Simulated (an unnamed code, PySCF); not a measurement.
Species: sum formula H$_{6}$Si$_{3}$O$_{2}$Cl$_{2}$, net charge 0, singlet state. 
Coordinates optimised at B3LYP-D3(BJ)/def2-TZVP (unnamed code):
```xyz
13

Si     2.8412     0.9557     0.7689
O      1.2214     0.6463     0.7185
Si     0.0065    -0.0405    -0.0695
Cl    -0.1541     0.7723    -1.9418
Cl     0.3579    -2.0472    -0.2740
O     -1.3553     0.1927     0.7426
Si    -2.9864    -0.0473     0.8079
H      3.2403     1.6888    -0.4510
H      3.0946     1.7784     1.9677
H      3.5825    -0.3201     0.8555
H     -3.4725     0.5733     2.0557
H     -3.6241     0.5885    -0.3641
H     -3.2704    -1.4978     0.8113
```
Charge 0, spin multiplicity 1.


Quantity: enthalpy of formation at 298 K (from the atomisation energy, B3LYP-D3(BJ)/def2-TZVP harmonic zero-point and thermal terms from PySCF, and the atoms' enthalpies of formation in the G2/97 table, which holds older values for B and Si; no spin-orbit terms, and no core term in the frozen-core levels), in kcal/mol. Correlated levels leave the core frozen unless marked. Open shells are spin-unrestricted. No spin-orbit coupling. No relativistic terms. The coupled-cluster limit lacks core correlation, which all-electron functionals hold. Basis-set limits of correlation are two-point, X^-3; Hartree-Fock from the larger set. [CCSD(T)-MP2]/basis is that difference in the basis named.

```csv
level,program,enthalpy of formation at 298 K (kcal/mol),minus last row
HF/cc-pV(Q+d)Z,unnamed code,-1.5,279.9
PBE-D3(BJ)/def2-TZVPD,unnamed code + dftd3,-262.6,18.8
B97M-V/def2-TZVPD,unnamed code,-276.8,4.6
B2PLYP/def2-TZVPD,unnamed code,-251.3,30.1
"MP2/CBS(cc-pV(T+d)Z,cc-pV(Q+d)Z)",unnamed code,-304.0,-22.6
"RI-MP2/CBS(aug-cc-pV(T+d)Z,aug-cc-pV(Q+d)Z)+[CCSD(T)-MP2]/aug-cc-pV(T+d)Z",unnamed code,-280.5,0.9
"CCSD(T)/CBS(cc-pV(T+d)Z,cc-pV(Q+d)Z)",unnamed code,-281.4,0.0
```
